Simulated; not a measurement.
## ZnAs2: before and after

Theory: DFT PBE, scalar-relativistic, plane waves, PAW. All cells share a 420 eV cutoff and Γ-centred k meshes spaced at most 0.3 Å⁻¹ (0.19 for metals, 2π included).

The start was the cubic Laves (C15) type (Fd-3m, No. 227), relaxed within its symmetry. A cell of 6 atoms (1 times the primitive one) was then disturbed at random, relaxed without symmetry and relaxed once more on a fine mesh. For metals, differences of a few meV/atom aren't resolved.

Before:

```cif
data_structure
_symmetry_space_group_name_H-M 'Fd-3m:1'
_symmetry_Int_Tables_number 227
_cell_length_a 7.8828
_cell_length_b 7.8828
_cell_length_c 7.8828
_cell_angle_alpha 90.000
_cell_angle_beta 90.000
_cell_angle_gamma 90.000
_cell_volume 489.83
loop_
_atom_site_label
_atom_site_type_symbol
_atom_site_symmetry_multiplicity
_atom_site_Wyckoff_symbol
_atom_site_fract_x
_atom_site_fract_y
_atom_site_fract_z
_atom_site_occupancy
Zn1 Zn 8 b 0.00000 0.00000 0.50000 1
As1 As 16 c 0.12500 0.12500 0.12500 1
```

After:

```
Zn As
1.0
     3.68747   -3.69560    0.00000
     3.68747    3.69560    0.00000
    -3.64425    0.00000    4.16590
Zn As
2 4
Direct
  0.37104 0.62896 0.25000
  0.62896 0.37104 0.75000
  0.30165 0.03486 0.06835
  0.96514 0.69835 0.43165
  0.69835 0.96514 0.93165
  0.03486 0.30165 0.56835
```

Question: Is this a distortion of the same structure or a reconstruction, and what lowers the energy?

Answer: A reconstruction, from Fd-3m (No. 227) to C2/c (No. 15). As–As bonds form, at 2.49 Å where the closest pair was 2.79 Å apart; As–Zn bonds form, at 2.70 Å.

Question: What does it gain?

Answer: 347 meV/atom, with the volume going from 20.41 to 18.92 Å³/atom. 

Cost: 4 runs of about 13 core-minutes in all, on Intel Xeon 6975P-C (Granite Rapids) (shared hosts).